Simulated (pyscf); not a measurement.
`[CuH]` + `[SiH3][Cl]` → `[Cl][Cu]` + `[SiH4]`, an exchange of H and Cl whose saddle has Cu inserting into the Si–Cl bond, with H still on Cu (singlet surface; overall Cu–H, Cl–Si broken, Cl–Cu, H–Si formed). Single points on ωB97X-D3(BJ)/def2-SVP structures (PySCF, gas phase). Energies in kcal/mol from the separated reactants.

Small-basis levels: PySCF, no dispersion term, spherical d functions. AM1 to PM7: differences of heats of formation from MOPAC, which are fitted to 298 K values and so differ in kind from electronic energies by zero-point and thermal terms. GFN2-xTB: tblite. Cost: rough CPU time at the saddle relative to B3LYP/6-31G*+LANL2DZ, from one job on a shared machine.

| level | barrier | reaction energy | cost |
|---|---|---|---|
| HF/STO-3G | 36.2 | -29.1 | 0.1 |
| HF/3-21G | [?] | -42.6 | 0.07 |
| HF/6-31G*+LANL2DZ | [?] | -22.0 | 0.09 |
| BP86/6-31G*+LANL2DZ | -1.2 | -7.6 | 1 |
| B3LYP/3-21G | -63.2 | -31.9 | 0.9 |
| M06-2X/6-31G*+LANL2DZ | 10.9 | -14.9 | 2 |
| B3LYP/def2-SVP | -5.7 | -10.3 | 1 |
| GFN2-xTB | -0.3 | +27.8 | – |
| PM6 | 287.1 | -17.2 | – |
| ωB97M-D3(BJ)/def2-TZVP | [?] | -7.7 | – |

Fill in the missing entries.


- HF/3-21G, barrier: -32.3
- HF/6-31G*+LANL2DZ, barrier: 32.3
- ωB97M-D3(BJ)/def2-TZVP, barrier: -0.9

Against the last row the barrier runs from -62.3 (B3LYP/3-21G) to +288.0 kcal/mol (PM6). ωB97M-D3(BJ)/def2-TZVP has limits of its own. On the reactant side the descent ends in an adduct with a Cl–Cu contact, 19.3 kcal/mol under the separated species and 11.8 kcal/mol under the saddle at ωB97X-D3(BJ)/def2-TZVP. On the product side the descent ends in an adduct with a Cu–Si, Cu–H contact, 25.7 kcal/mol under the separated species and 28.1 kcal/mol under the saddle at ωB97X-D3(BJ)/def2-TZVP. At ωB97M-D3(BJ) the saddle lies under the separated reactants, which points to a path from their complex (located at ωB97X-D3(BJ) alone). What is counted as formed (Cl–Cu) is already present as a longer contact in the reactant adduct; forming that adduct is a step of its own. What is counted as broken (Cu–H) persists as a longer contact in the product adduct; parting that adduct is a step of its own. At ωB97X-D3(BJ)/def2-TZVP the barrier from the zero used here is -7.6 kcal/mol. One saddle was located; it need not be the lowest between these sides.
